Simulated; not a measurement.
Job for the program: R-B2PLYP/def2-TZVPPD on NH3 (SMILES N). Files ending in .json are basis or fitting sets from the Basis Set Exchange.

Input:
```yaml
crystal:
  periodic: [false, false, false]
  atoms:
    - {symbol: N, position_ang: [-0.20289106, -0.03619853, 0.25073189]}
    - {symbol: H, position_ang: [0.01978596, 0.13166488, 1.23082627]}
    - {symbol: H, position_ang: [0.61315511, -0.45501647, -0.18129993]}
    - {symbol: H, position_ang: [-0.33970917, 0.86601874, -0.19108999]}
basis:
  gaussian:
    orbitals: def2-TZVPPD.json
hamiltonian:
  xc: {name: B2PLYP}
magnetization: {spin_polarized: false}
correlation: {electrons: outside_noble_gas}
scf: {lower_state_search: off}
```

The head of its log:

```
WARN dft: RAYON_NUM_THREADS=2 ignored (pool sized by the plan → 2); use --threads N
Functional definition: B2PLYP
these checks for a lower state are left out or cut short: stability, starts, cluster_reference, orbital_swaps, neighbouring_geometries, increment
integrals: 0.03 GiB planned
497 factors; integrals over basis functions are off by at most 8.0e-4 eV
mean field: 0.17 GiB planned
mean field evaluation 1: about -1532.7283 eV, gradient 4.5e1 eV
mean field evaluation 2: about -1532.7283 eV, gradient 4.5e1 eV
mean field evaluation 4: about -1536.4059 eV, gradient 1.5e0 eV
mean field evaluation 8: about -1536.4116 eV, gradient 1.7e-2 eV
mean field evaluation 16: about -1536.4116 eV, gradient 4.5e-6 eV
mean field -1536.41164249 eV, -56.4620864445 hartree, gradient 4.5e-6 eV, S^2 0.000000; 0 other end points of the search recorded, 0 dependent functions left out
1 core orbitals not correlated
reference -1536.41174621 eV, -56.4620902559 hartree; 4, 4 occupied and 83, 83 virtual orbitals, 497 factors
```

Q: What total energy does the run end on?

A: -56.5385 hartree.
